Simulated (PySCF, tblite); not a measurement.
# C2H5FO2, a small molecule taken as a stand-in for a surface group (C site with back bonds C, O, O): NMR shifts, core binding energies, electronic excitations and spin-spin couplings, part 2 of 2

tblite 0.8.0 and PySCF 2.14.0. Atoms count from 0, parts from 1.

## Step 7: Spin-spin couplings: B3LYP/pcJ-1

The job: settings as JSON, then the geometry in Å.

```
{"job": {"kind": "j", "xc": "B3LYP", "basis": "pcJ-1"}, "charge": 0, "multiplicity": 1}
C     -0.377193    -0.134272     0.042176
C      0.929480     0.598515     0.221415
O     -0.317922    -1.193836    -0.839096
O     -1.334764     0.723847    -0.388399
F     -0.739257    -0.658718     1.278388
H      1.688475    -0.082632     0.629936
H      1.267478     0.985358    -0.748221
H      0.793139     1.435222     0.918544
H      0.224765    -1.886651    -0.445963
H     -2.090082     0.187191    -0.663691
```

With the program's defaults for keys left out, this is: B3LYP/pcJ-1 indirect spin-spin coupling, non-relativistic, gas phase.

Log:

```text
coarse grid: 8536 points
cycle   1  E = -329.2975438785  dE =  7.001e-01  |g| = 1.056e+00  |ddm| = 2.363e+00
cycle   2  E = -329.1108578579  dE =  1.867e-01  |g| = 1.529e+00  |ddm| = 1.382e+00
cycle   3  E = -329.4802618513  dE = -3.694e-01  |g| = 8.330e-02  |ddm| = 8.385e-01
cycle   4  E = -329.4813389119  dE = -1.077e-03  |g| = 4.555e-02  |ddm| = 8.280e-02
cycle   5  E = -329.4817625814  dE = -4.237e-04  |g| = 6.970e-03  |ddm| = 2.982e-02
cycle   6  E = -329.4817677598  dE = -5.178e-06  |g| = 3.655e-03  |ddm| = 5.566e-03
cycle   7  E = -329.4817698678  dE = -2.108e-06  |g| = 3.780e-04  |ddm| = 2.119e-03
final grid: 83296 points
cycle   8  E = -329.5415858499  dE = -1.555e-04  |g| = 6.547e-03  |ddm| = 1.480e-02
cycle   9  E = -329.5415791341  dE =  6.716e-06  |g| = 9.004e-03  |ddm| = 8.581e-03
cycle  10  E = -329.5415926101  dE = -1.348e-05  |g| = 8.059e-04  |ddm| = 5.069e-03
cycle  11  E = -329.5415926495  dE = -3.940e-08  |g| = 5.211e-04  |ddm| = 6.870e-04
cycle  12  E = -329.5415927009  dE = -5.134e-08  |g| = 6.266e-05  |ddm| = 3.165e-04
cycle  13  E = -329.5415927015  dE = -5.745e-10  |g| = 2.010e-05  |ddm| = 4.486e-05
converged SCF energy = -329.5415927015

Indirect spin-spin couplings (Hz)
  i      j    bonds     total        FC       PSO       DSO        SD
  0 C    1 C    1     62.635    62.548    -1.345     0.336     1.095
  0 C    2 O    1     21.252    19.375     3.052    -0.181    -0.994
  0 C    3 O    1     24.498    21.058     4.353    -0.180    -0.732
  0 C    4 F    1   -298.924  -304.221   -10.884     1.226    14.956
  0 C    5 H    2     -5.734    -5.760    -0.236     0.180     0.083
  0 C    6 H    2     -3.825    -3.903    -0.198     0.196     0.080
  0 C    7 H    2     -6.064    -6.097    -0.230     0.180     0.084
  0 C    8 H    2     -2.731    -2.324    -0.195    -0.222     0.010
  0 C    9 H    2     -5.924    -5.062    -0.564    -0.226    -0.072
  1 C    2 O    2     -1.994    -2.518     0.552     0.011    -0.039
  1 C    3 O    2    -15.012   -15.241     0.210    -0.004     0.022
  1 C    4 F    2     44.745    49.037    -4.539    -0.018     0.265
  1 C    5 H    1    132.695   130.668     1.090     0.780     0.157
  1 C    6 H    1    137.016   135.133     0.949     0.762     0.172
  1 C    7 H    1    136.771   134.897     0.930     0.772     0.173
  1 C    8 H    3     -0.373    -0.352     0.087    -0.093    -0.015
  1 C    9 H    3      8.673     8.721     0.721    -0.797     0.028
  2 O    3 O    2      0.684     1.593    -0.912    -0.006     0.008
  2 O    4 F    2      1.987    -1.085     7.565     0.068    -4.560
  2 O    5 H    3      0.273     0.231    -0.051     0.046     0.047
  2 O    6 H    3     -0.543    -0.602     0.039     0.014     0.006
  2 O    7 H    3     -3.162    -3.283    -0.165     0.305    -0.019
  2 O    8 H    1    -77.527   -65.212   -11.716    -0.442    -0.158
  2 O    9 H    3     -0.761    -0.861     0.115    -0.128     0.114
  3 O    4 F    2     -7.107    -3.404     0.713     0.076    -4.493
  3 O    5 H    3    -10.781   -10.865    -0.214     0.296     0.001
  3 O    6 H    3     -0.471    -0.499     0.004    -0.009     0.033
  3 O    7 H    3     -1.391    -1.429     0.015    -0.037     0.060
  3 O    8 H    3     -2.442    -2.673    -0.278     0.504     0.005
  3 O    9 H    1    -75.577   -63.860   -11.256    -0.451    -0.010
  4 F    5 H    3      2.498     2.971     0.040     0.029    -0.542
  4 F    6 H    3     34.215    35.069     1.337    -2.137    -0.053
  4 F    7 H    3     -0.836    -0.430     0.206    -0.092    -0.520
  4 F    8 H    3     -1.246    -3.408     2.896     0.212    -0.947
  4 F    9 H    3     -0.835    -3.035     3.321    -0.692    -0.429
  5 H    6 H    2    -13.406   -13.573     2.526    -2.359         -
  5 H    7 H    2    -14.379   -14.549     2.436    -2.266         -
  5 H    9 H    4      4.454     4.658     2.558    -2.762         -
  6 H    7 H    2    -14.169   -14.323     2.503    -2.349         -
  6 H    8 H    4     -0.198    -0.019     0.967    -1.146         -
  6 H    9 H    4     -0.559    -0.381     2.225    -2.403         -
  7 H    8 H    4     -0.791    -0.640     1.882    -2.033         -
```

Wall time 52 s (1 thread of Arm Neoverse V1, shared host); peak memory 0.75 GiB.

Couplings of 1 Hz or more over one to four bonds, nine at most for each number (isotopes 13C, 19F, 1H, 17O):

```
 pair  bonds  J (Hz)  Fermi contact (Hz)  dihedral (°)
C0–F4      1  -298.9              -304.2             –
C1–H6      1   137.0               135.1             –
C1–H7      1   136.8               134.9             –
C1–H5      1   132.7               130.7             –
O2–H8      1   -77.5               -65.2             –
O3–H9      1   -75.6               -63.9             –
C0–C1      1    62.6                62.5             –
C0–O3      1    24.5                21.1             –
C0–O2      1    21.3                19.4             –
C1–F4      2    44.7                49.0             –
C1–O3      2   -15.0               -15.2             –
H5–H7      2   -14.4               -14.5             –
H6–H7      2   -14.2               -14.3             –
H5–H6      2   -13.4               -13.6             –
O3–F4      2    -7.1                -3.4             –
C0–H7      2    -6.1                -6.1             –
C0–H9      2    -5.9                -5.1             –
C0–H5      2    -5.7                -5.8             –
F4–H6      3    34.2                35.1           177
O3–H5      3   -10.8               -10.9           176
C1–H9      3     8.7                 8.7           168
O2–H7      3    -3.2                -3.3           179
F4–H5      3     2.5                 3.0            57
O3–H8      3    -2.4                -2.7          -169
O3–H7      3    -1.4                -1.4            57
F4–H8      3    -1.2                -3.4           -50
H5–H9      4     4.5                 4.7             –
```

The spin-dipole term was solved for some atoms only; pairs without it lack that part.

Quadrupole couplings from the field gradients of the same density:

```
atom  isotope  eQq/h (MHz)     η
  O2      17O         11.0  0.96
  O3      17O        -10.9  0.95
```

## Step 8: What came out

What follows sums up all 2 parts.

| quantity | value |
| --- | --- |
| point group | C1 |
| rotational constants (main isotopes) | 5.47, 5.22, 5.05 GHz |
| ¹³C shifts against TMS (PBE0/pcSseg-2) | 125.2, 26.5 ppm |
| ¹H shifts against TMS (PBE0/pcSseg-2) | 2.60, 2.13, 1.80, 1.54, 1.20 ppm |
| ¹⁷O shifts against H2O (PBE0/pcSseg-2) | 125.8, 117.4 ppm |
| ¹⁹F shifts against CFCl3 (PBE0/pcSseg-2) | -57.7 ppm |
| C1s binding energies, SCAN/pcX-2 | C0 296.25, C1 291.26 eV |
| O1s binding energies, SCAN/pcX-2 | O3 539.75, O2 539.73 eV |
| F1s binding energies, SCAN/pcX-2 | F4 692.43 eV |
| lowest singlet (CAM-B3LYP/def2-SVPD) | 8.18 eV (152 nm), f = 0.026 |
| brightest single state of those computed | state 3, 9.47 eV, f = 0.040 |
| lowest triplet | 7.85 eV |
| vertical ionisation energy (ΔSCF) | 13.06 eV |
| largest coupling of the table (B3LYP/pcJ-1) | ¹J(C,F) C0–F4, -298.9 Hz |

**Reading.** The start of the PBE0/def2-SVP relaxation was shaken at random by about 0.01 Å, so part of the energy gained, and of the first lengths quoted, undoes that. Relaxing lowered the energy by 0.087 eV in 8 steps; the close pair that moved most is O3–H9, from 0.999 to 0.967 Å (PBE0/def2-SVP). Hydrogens of an XH3 group are listed apart at this fixed geometry; free rotation makes them one line at their mean. At PBE0/pcSseg-2: The largest span, 210 ppm, is at F4, where the paramagnetic term is -239 ppm. At SCAN/pcX-2: C0 (carbon bonded to C, F, 2 O) binds its C1s electron 4.99 eV more tightly than C1 (carbon bonded to C, 3 H). At SCAN/pcX-2: the O1s levels computed lie within 0.02 eV of one another, too close to rank. The first singlet state (HOMO→LUMO 0.85) lies at 8.18 eV and is weak; of the 6 states computed, the strongest absorption comes from state 3 at 9.47 eV. The lowest triplet lies 0.33 eV below the lowest singlet (triplets in Tamm-Dancoff, singlets in full TDDFT). ΔSCF puts the ionisation energy at 13.06 eV, 2.21 eV above −ε(HOMO). In this run the hole sits in HOMO−2, not in the HOMO; of the holes tried it gave the lowest energy. In the run at B3LYP/pcJ-1, the largest coupling of the table is C0–F4, -298.9 Hz, of which the Fermi-contact term gives -304.2 Hz.
